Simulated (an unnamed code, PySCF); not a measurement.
Pulling on the O3–H5 bond in CH2O2 (SMILES O=CO) (multiplicity 1 held, fragments rigid). Energies count from the point at 0.972 Å.
Geometry at that point (charge 0, multiplicity 1):
```xyz
5

O     -0.61349     0.97602     0.15784
C     -0.37365    -0.18997     0.03505
O      0.84795    -0.71190    -0.16856
H     -1.11669    -0.99665     0.07137
H      1.48286     0.02347    -0.19600
```

R- and RO- levels are restricted; in cc, def2 and unpolarised 6-31G sets they are followed outwards from rest. U- levels take the lowest unrestricted solution at each point, which mixes spins at long bonds. Active spaces are followed from a long bond inwards. Curves can end on different states.

Correlated levels freeze the cores. Rows in 6-31G* carry no dispersion term and start afresh at each structure (6-31G* with six Cartesian d functions).

Run with the unnamed code (Gaussian orbitals); PySCF for 6-31G* rows.

| level | energy at R = 3.110 Å (eV) |
|---|---|
| R-HF/6-31G* | 9.345 |
| U-r2SCAN/cc-pVTZ | 4.990 |
| R-B3LYP/6-31G* | 6.681 |
| U-B3LYP/cc-pVTZ | 5.088 |
| R-wB97X-V/cc-pVTZ | 7.874 |
| U-MP2/cc-pVTZ | 5.422 |
| R-SCS-MP2/cc-pVTZ | (withheld) |
| CASSCF(4,3)/cc-pVTZ | (withheld) |
| SC-NEVPT2 on CASSCF(4,3)/cc-pVTZ | 5.316 |

Question: Fill in the missing entries.

Answer: 
- R-SCS-MP2/cc-pVTZ, energy at R = 3.110 Å (eV): 5.668
- CASSCF(4,3)/cc-pVTZ, energy at R = 3.110 Å (eV): 4.504

Doubts at one or more of the structures used: a restricted determinant that unrestricted orbitals would lower (R-HF/6-31G*, R-B3LYP/6-31G*, R-wB97X-V/cc-pVTZ, R-SCS-MP2/cc-pVTZ); a spin-contaminated determinant (U-r2SCAN/cc-pVTZ, U-B3LYP/cc-pVTZ, U-MP2/cc-pVTZ); active orbitals that take no part (CASSCF(4,3)/cc-pVTZ, SC-NEVPT2 on CASSCF(4,3)/cc-pVTZ).

The unnamed code is a quantum-chemistry and plane-wave program.
